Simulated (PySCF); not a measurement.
# C5H8 (1,3-Pentadiene, (Z)-): the cost of one run

Computed with PySCF 2.14.0, with density-fitted response routines of our own, on a single molecule, in the gas phase or a continuum. Atoms are numbered from 0 throughout.

### 1 Starting geometry

13 atoms, charge 0, multiplicity 1; geometry from: GFN2-xTB. The atoms were then displaced at random by about 0.01 Å, so the start is not that level's minimum.

Bonds of the start (Å): C0–C1 1.35, C1–C2 1.46, C2–C3 1.29, C3–C4 1.51, C0–H5 1.09, C0–H6 1.05, C1–H7 1.06, C2–H8 1.08, C3–H9 1.09, C4–H10 1.11, C4–H11 1.09, C4–H12 1.11.

### 2 Optimising the geometry at PBE0-D3(BJ)/def2-SVP

What the job is given:

```
{"job": {"xc": "PBE0", "basis": "def2-SVP", "d3": "d3bj", "grid": 1, "shake": 0.01, "kind": "geom"}, "charge": 0, "multiplicity": 1}
C      2.255750    -0.776490    -0.746590
C      1.017780    -0.574110    -0.237150
C      0.239160     0.639300    -0.442660
C     -0.925190     0.913000     0.036570
C     -1.825470     0.028170     0.872200
H      2.707120     0.014080    -1.351380
H      2.804760    -1.659300    -0.596170
H      0.591320    -1.347910     0.355030
H      0.753140     1.399230    -1.016940
H     -1.403980     1.868020    -0.188100
H     -2.059890     0.535300     1.831750
H     -1.351240    -0.919320     1.110320
H     -2.797430    -0.136860     0.362790
```

The run is started by

```console
> OMP_NUM_THREADS=1 python probes_run.py task.json out
```

This one command runs all jobs of the session in turn.

Q: Estimate the wall time and peak memory of this first job on 1 thread of Arm Neoverse V1, shared host.

About 28 s, with a peak of 0.45 GiB.
